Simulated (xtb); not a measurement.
**[C5H10]+ (SMILES [CH2][CH+]C(C)C) at GFN0-xTB**

What is the vertical doublet–quartet gap of [C5H10]+ at GFN0-xTB? 

The results are computed with xtb 6.7.1.

3 further runs of the same task are left out: 3 set aside as unsound or not needed.

## 1. The system as given

[C5H10]+: 15 atoms, total charge +1, spin state doublet. As SMILES, `[CH2][CH+]C(C)C`. The shape is that of a GFN2-xTB optimisation. This is one conformer, not always the lowest.

Bond lengths: C1–C2 1.341 Å, C2–C3 1.489 Å, C3–C4 1.513 Å, C3–C5 1.510 Å, C1–H6 1.080 Å, C1–H7 1.080 Å, C2–H8 1.086 Å, C3–H9 1.120 Å, C4–H10 1.089 Å, C4–H11 1.093 Å, C4–H12 1.088 Å, C5–H13 1.088 Å, C5–H14 1.092 Å, C5–H15 1.088 Å. Some angles: C1–C2–C3 126.2°, C2–C3–C4 115.0°, C2–C3–C5 116.9°, C4–C3–C5 114.3°, C1–C2–H8 119.3°, C3–C2–H8 114.4°, C2–C1–H6 121.1°, C2–C1–H7 123.5°, C2–C3–H9 97.6°, C4–C3–H9 104.2°.

## 2. Energy and forces at GFN0-xTB

Input file mol.xyz:

```xyz
15

C     -0.314550     1.384140     1.668950
C     -0.575790     0.218070     1.060820
C     -0.212550    -0.146880    -0.336040
C     -0.302180    -1.622900    -0.655170
C      0.988960     0.546650    -0.933510
H     -0.417770     1.491530     2.738640
H      0.018720     2.267970     1.145800
H     -1.110220    -0.556230     1.602350
H     -1.106610     0.298640    -0.842170
H     -0.209490    -1.803990    -1.724960
H      0.528610    -2.153530    -0.182810
H     -1.227610    -2.066970    -0.295440
H      0.941690     1.628450    -0.823020
H      1.904420     0.218050    -0.436300
H      1.094340     0.297010    -1.987130
```

Run with:

```
$ xtb --gfn 0 --grad --chrg 1 -u 1 -- mol.xyz | tee out.txt
```

Standard output:

```text
* xtb version 6.7.1
[...]
          :  # basis functions                  40          :
[...]
          :  # electrons                        29          :
[...]
 Zeroth order Hamiltonian       ...        0 min,  0.000 sec ( 11.144%)
[...]
         ::                     SUMMARY                     ::
         :::::::::::::::::::::::::::::::::::::::::::::::::::::
         :: total energy             -14.348256071145 Eh    ::
         :: gradient norm              0.050894418266 Eh/a0 ::
         :: HOMO-LUMO gap              4.563982591825 eV    ::
         ::.................................................::
         :: H0 energy                -15.947072420421 Eh    ::
         :: repulsion energy           0.279015162167 Eh    ::
         :: electrostat energy         1.323133129345 Eh    ::
         :: -> Gsolv                   0.000000000000 Eh    ::
         ::    -> Gsasa                0.000000000000 Eh    ::
         ::    -> Gshift               0.000000000000 Eh    ::
         :: dispersion energy         -0.003331942235 Eh    ::
         :: short-range corr.          0.000000000000 Eh    ::
         :: add. restraining           0.000000000000 Eh    ::
         :: total charge               1.000000000000 e     ::
         :::::::::::::::::::::::::::::::::::::::::::::::::::::
[...]
        15        1.0000           -0.4283155             -11.6551 (HOMO)
        16                         -0.2605922              -7.0911 (LUMO)
[...]
     #   Z          covCN         q      C6AA      α(0)
     1   6 C        2.835    -0.264    37.122     9.953
     2   6 C        2.887    -0.089    31.876     9.227
     3   6 C        3.852     0.131    20.657     6.544
     4   6 C        3.754    -0.465    34.730     8.504
     5   6 C        3.754    -0.436    33.816     8.392
     6   1 H        0.926     0.245     0.895     1.480
     7   1 H        0.926     0.217     1.016     1.577
     8   1 H        0.925     0.184     1.185     1.703
     9   1 H        0.920     0.135     1.501     1.916
    10   1 H        0.925     0.229     0.964     1.535
    11   1 H        0.924     0.230     0.959     1.532
    12   1 H        0.925     0.226     0.976     1.545
    13   1 H        0.925     0.211     1.043     1.597
    14   1 H        0.924     0.225     0.979     1.547
[...]
     #   Z sym  total        # sym  WBO       # sym  WBO       # sym  WBO
 ---------------------------------------------------------------------------
     1   6 C    3.624 --     2 C    1.552     6 H    0.974     7 H    0.972
     2   6 C    3.735 --     1 C    1.552     3 C    1.069     8 H    0.964
     3   6 C    3.977 --     2 C    1.069     4 C    1.006     5 C    1.004
                             9 H    0.857
     4   6 C    3.977 --     3 C    1.006    12 H    0.980    10 H    0.978
                            11 H    0.970
     5   6 C    3.978 --     3 C    1.004    15 H    0.980    13 H    0.976
                            14 H    0.970
     6   1 H    0.989 --     1 C    0.974
     7   1 H    0.984 --     1 C    0.972
     8   1 H    0.981 --     2 C    0.964
     9   1 H    0.979 --     3 C    0.857
    10   1 H    0.980 --     4 C    0.978
[...]
          | TOTAL ENERGY              -14.348256071145 Eh   |
          | GRADIENT NORM               0.050894418266 Eh/α |
          | HOMO-LUMO GAP               4.563982591825 eV   |
           -------------------------------------------------
[...]
```

Standard error:

```text
normal termination of xtb
```

Wall time 0.038 s (1 thread of Intel Xeon Platinum 8259CL at 2.50GHz (Skylake/Cascade Lake), shared host).

## 3. The quartet

Input file .CHRG:

```
1
```

Input file .UHF:

```
3
```

Input file mol.xyz:

```xyz
15

C     -0.31455000     1.38414000     1.66895000
C     -0.57579000     0.21807000     1.06082000
C     -0.21255000    -0.14688000    -0.33604000
C     -0.30218000    -1.62290000    -0.65517000
C      0.98896000     0.54665000    -0.93351000
H     -0.41777000     1.49153000     2.73864000
H      0.01872000     2.26797000     1.14580000
H     -1.11022000    -0.55623000     1.60235000
H     -1.10661000     0.29864000    -0.84217000
H     -0.20949000    -1.80399000    -1.72496000
H      0.52861000    -2.15353000    -0.18281000
H     -1.22761000    -2.06697000    -0.29544000
H      0.94169000     1.62845000    -0.82302000
H      1.90442000     0.21805000    -0.43630000
H      1.09434000     0.29701000    -1.98713000
```

Run with:

```
$ xtb mol.xyz --gfn 0 --grad > mol.out 2> xtb.err
```

Standard output:

```text
* xtb version 6.7.1
[...]
          :  # basis functions                  40          :
[...]
          :  # electrons                        29          :
[...]
 Zeroth order Hamiltonian       ...        0 min,  0.000 sec ( 11.256%)
[...]
         ::                     SUMMARY                     ::
         :::::::::::::::::::::::::::::::::::::::::::::::::::::
         :: total energy             -14.130491515290 Eh    ::
         :: gradient norm              0.205856199875 Eh/a0 ::
         :: HOMO-LUMO gap              2.821780504164 eV    ::
         ::.................................................::
         :: H0 energy                -15.729307864566 Eh    ::
         :: repulsion energy           0.279015162167 Eh    ::
         :: electrostat energy         1.323133129345 Eh    ::
         :: -> Gsolv                   0.000000000000 Eh    ::
         ::    -> Gsasa                0.000000000000 Eh    ::
         ::    -> Gshift               0.000000000000 Eh    ::
         :: dispersion energy         -0.003331942235 Eh    ::
         :: short-range corr.          0.000000000000 Eh    ::
         :: add. restraining           0.000000000000 Eh    ::
         :: total charge               1.000000000000 e     ::
         :::::::::::::::::::::::::::::::::::::::::::::::::::::
[...]
        16        1.0000           -0.2605922              -7.0911 (HOMO)
        17                         -0.1568937              -4.2693 (LUMO)
[...]
     #   Z          covCN         q      C6AA      α(0)
     1   6 C        2.835    -0.264    37.122     9.953
     2   6 C        2.887    -0.089    31.876     9.227
     3   6 C        3.852     0.131    20.657     6.544
     4   6 C        3.754    -0.465    34.730     8.504
     5   6 C        3.754    -0.436    33.816     8.392
     6   1 H        0.926     0.245     0.895     1.480
     7   1 H        0.926     0.217     1.016     1.577
     8   1 H        0.925     0.184     1.185     1.703
     9   1 H        0.920     0.135     1.501     1.916
    10   1 H        0.925     0.229     0.964     1.535
    11   1 H        0.924     0.230     0.959     1.532
    12   1 H        0.925     0.226     0.976     1.545
    13   1 H        0.925     0.211     1.043     1.597
    14   1 H        0.924     0.225     0.979     1.547
[...]
     #   Z sym  total        # sym  WBO       # sym  WBO       # sym  WBO
 ---------------------------------------------------------------------------
     1   6 C    3.056 --     2 C    1.083     7 H    0.942     6 H    0.900
     2   6 C    3.113 --     1 C    1.083     8 H    0.914     3 C    0.820
     3   6 C    3.811 --     4 C    1.030     5 C    0.960     9 H    0.852
                             2 C    0.820
     4   6 C    3.960 --     3 C    1.030    12 H    0.971    11 H    0.957
                            10 H    0.918
     5   6 C    3.943 --    13 H    0.971     3 C    0.960    14 H    0.954
                            15 H    0.918
     6   1 H    0.979 --     1 C    0.900
     7   1 H    0.982 --     1 C    0.942
     8   1 H    0.973 --     2 C    0.914
     9   1 H    0.985 --     3 C    0.852
    10   1 H    0.975 --     4 C    0.918
[...]
          | TOTAL ENERGY              -14.130491515290 Eh   |
          | GRADIENT NORM               0.205856199875 Eh/α |
          | HOMO-LUMO GAP               2.821780504164 eV   |
           -------------------------------------------------
[...]
```

Standard error:

```text
normal termination of xtb
```

Run time: 0.043 s. Hardware: 1 thread of Intel Xeon Platinum 8259CL at 2.50GHz (Skylake/Cascade Lake), shared host.

## 4. What came out

Level: GFN0-xTB.

| quantity | value |
| --- | --- |
| doublet: total energy | -14.34826 Eh |
| doublet: HOMO energy (partly filled) | -11.66 eV |
| doublet: LUMO energy | -7.09 eV |
| doublet: dispersion energy | -8.75 kJ/mol |
| doublet: largest force on an atom | 1.683 eV/Å |
| doublet: mean polarisability (D4 model) | 58.6 bohr³ |
| quartet: total energy | -14.13049 Eh |
| quartet: HOMO energy (partly filled) | -7.09 eV |
| quartet: LUMO energy | -4.27 eV |
| quartet: dispersion energy | -8.75 kJ/mol |
| quartet: largest force on an atom | 7.579 eV/Å |
| quartet: mean polarisability (D4 model) | 58.6 bohr³ |
| vertical energy of the quartet above the doublet | 5.926 eV |

**Reading.** The method runs without spin polarisation, so open shells lack the exchange term that lowers high spin: such gaps come out too high and can have the wrong sign. The largest force (doublet) is 1.68 eV/Å: the shape isn't a stationary point for this species at this level. At this shape the quartet lies 5.93 eV (572 kJ/mol) above the doublet.
